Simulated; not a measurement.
## CHGe₂, doublet: the ladder up to UCCSDT(Q)

Geometry: displaced at random from a stationary point.

```xyz
4

C    -0.0209   -1.2138    0.0299
Ge   -0.0217    0.0868    1.3345
Ge    0.0262    0.1461   -1.3395
H    -0.0765   -2.3198    0.0060
```

Basis cc-pVDZ. Only valence electrons are correlated (noble-gas cores and the filled d shells of p-block atoms frozen), which leaves 13 electrons in 44 orbitals. Prefix R: restricted or restricted open-shell reference; prefix U: unrestricted. Active spaces: frontier = (9e, 9o) about the gap. No spin–orbit coupling is included, and no scalar relativity.

Full CI isn't at hand for all of this; UCCSDT(Q) serves as the reference, and is uncertain by the last step of the cluster series or more. The frozen core follows each run's orbitals, which can shift R against U totals by a few meV for light atoms and by up to 0.1 eV past Ca.

* UHF ⟨S²⟩: 0.818
* T1 diagnostic (RCCSD): 0.0218
* largest doubles amplitude (RCCSD): 0.099
* T1 diagnostic (UCCSD): 0.0272

```csv
level,E − E(UHF) (eV)
UMP2,-7.4541
UCCSD,-8.2128
UCCSD(T),-8.6519
```

Estimate how far UCCSDT(Q) in cc-pVDZ lies from UCCSD(T). The table doesn't fix it; the size of (T) and the diagnostics are the guide.

UCCSDT(Q) in cc-pVDZ lies 77 meV below UCCSD(T), which is 18 % of the (T) step (-439 meV). The diagnostics are small and the rest is a small part of (T), but (T) is large here. The miss exceeds 1 kcal/mol.

The other levels:

| level | E − E(UCCSDT(Q)) (meV) | wall time |
| --- | --- | --- |
| UCCSDT | 46 | – |

Run but not shown, since their state, orbitals or frozen core can't be matched to the reference's or they repeat it: RHF, RMP2, RCCSD, RCCSD(T), BCCD(T), RCCSDT, RCCSDT(Q), CASSCF (frontier space), NEVPT2 (frontier space), MRCISD (frontier space), MRCISD+Q (frontier space).
